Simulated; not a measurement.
The input, for the program:

```yaml
crystal:
  periodic: [false, false, false]
  atoms:
    - {symbol: Li, position_ang: [0.000000, 0.000000, 2.442033]}
    - {symbol: Mg, position_ang: [0.000000, 0.000000, -0.347867]}
    - {symbol: H, position_ang: [0.000000, 0.000000, -2.094167]}
basis:
  gaussian: {orbitals: "6-31++G**"}
magnetization: {spin_polarized: true, initial_magnetization: 0}
hamiltonian: {xc: {name: PBE0}}
correlation: {method: ccsdt_q_b, electrons: outside_noble_gas}
```

```sh
$ dft run in.yaml --threads 1 --pin off --events-out ev --progress --plain --max-ram 2393MiB
```

Log:

```
714 factors; integrals over basis functions are off by at most 2.6e-7 eV
mean field evaluation 1: about -5659.6085 eV, gradient 7.9e0 eV
mean field evaluation 2: about -5659.6186 eV, gradient 7.9e0 eV
mean field evaluation 4: about -5660.3979 eV, gradient 4.9e-1 eV
mean field evaluation 8: about -5660.4017 eV, gradient 2.0e-3 eV
mean field evaluation 16: about -5660.2841 eV, gradient 8.6e-1 eV
mean field -5660.40167011 eV, -208.0159246186 hartree, gradient 8.6e-6 eV, S^2 0.000000; 4 other end points of the search recorded, 0 dependent functions left out
6 core orbitals not correlated: weight in the atoms' cores, before any rotation towards them, 1.000 or more for the frozen orbitals, at most 0.000 for the correlated occupied ones
reference -5648.76282764 eV, -207.5882050468 hartree; 2, 2 occupied and 40, 40 virtual orbitals, 714 factors
second order -1.22888746 eV of doubles, -0.04085416 eV of singles
cycle   1  -1.54789611 eV  change   -2.8e-1 eV  update   6.7e-2
cycle   2  -1.73294384 eV  change   -1.9e-1 eV  update   3.2e-2
cycle   3  -1.74565587 eV  change   -1.3e-2 eV  update   1.1e-2
cycle   4  -1.74660549 eV  change   -9.5e-4 eV  update   5.0e-3
cycle   5  -1.74812453 eV  change   -1.5e-3 eV  update   2.0e-3
cycle   6  -1.74831595 eV  change   -1.9e-4 eV  update   8.1e-4
cycle   7  -1.74811774 eV  change    2.0e-4 eV  update   3.0e-4
cycle   8  -1.74815529 eV  change   -3.8e-5 eV  update   1.3e-4
cycle   9  -1.74819827 eV  change   -4.3e-5 eV  update   5.2e-5
cycle  10  -1.74819258 eV  change    5.7e-6 eV  update   2.4e-5
cycle  11  -1.74819534 eV  change   -2.8e-6 eV  update   1.3e-5
cycle  12  -1.74819352 eV  change    1.8e-6 eV  update   5.9e-6
cycle  13  -1.74819356 eV  change   -3.9e-8 eV  update   2.5e-6
cycle  14  -1.74819466 eV  change   -1.1e-6 eV  update   1.1e-6
cycle  15  -1.74819513 eV  change   -4.7e-7 eV  update   5.0e-7
cycle  16  -1.74819517 eV  change   -4.8e-8 eV  update   2.1e-7
perturbative correction -0.00075922 eV, -0.0000279009 hartree
Total energy: -5650.51178204 eV, -207.6524779354 hartree
```

Ran on 1 thread of Arm Neoverse V2, shared host: 7.5 s wall, 0.19 GiB peak host memory.
